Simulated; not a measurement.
Input:

Input:
```yaml
crystal:
  periodic: [false, false, false]
  atoms:
    - {symbol: C, position_ang: [0.00151063, -0.00003421, 0.15677747]}
    - {symbol: C, position_ang: [-0.00745373, 1.47973661, -0.01482608]}
    - {symbol: C, position_ang: [1.28493407, -0.73353222, -0.02776186]}
    - {symbol: C, position_ang: [-1.27792029, -0.74619443, -0.00307020]}
    - {symbol: H, position_ang: [-0.01913589, 1.76636606, -1.08038075]}
    - {symbol: H, position_ang: [-0.89153056, 1.93489643, 0.43835820]}
    - {symbol: H, position_ang: [0.88065011, 1.94365219, 0.42128423]}
    - {symbol: H, position_ang: [1.52338880, -0.87527278, -1.09582020]}
    - {symbol: H, position_ang: [2.12764463, -0.19187872, 0.40880281]}
    - {symbol: H, position_ang: [1.24913342, -1.73108127, 0.41693185]}
    - {symbol: H, position_ang: [-1.53549656, -0.89038572, -1.06634955]}
    - {symbol: H, position_ang: [-1.22370432, -1.74329874, 0.44075626]}
    - {symbol: H, position_ang: [-2.11737378, -0.21285195, 0.44970118]}
basis:
  gaussian:
    orbitals: def2-TZVPD
hamiltonian:
  xc: {name: revPBE}
magnetization: {spin_polarized: true, initial_magnetization: 1}
output: {forces: true}
```

### Question
What final total energy does it print?

### Answer
-157.80044 Eh (revPBE/def2-TZVPD). The basis has 229 functions.

The molecule is the tert-butyl radical (C4H9, a doublet), in a single point at its B3LYP-D3(BJ)/def2-TZVP geometry.
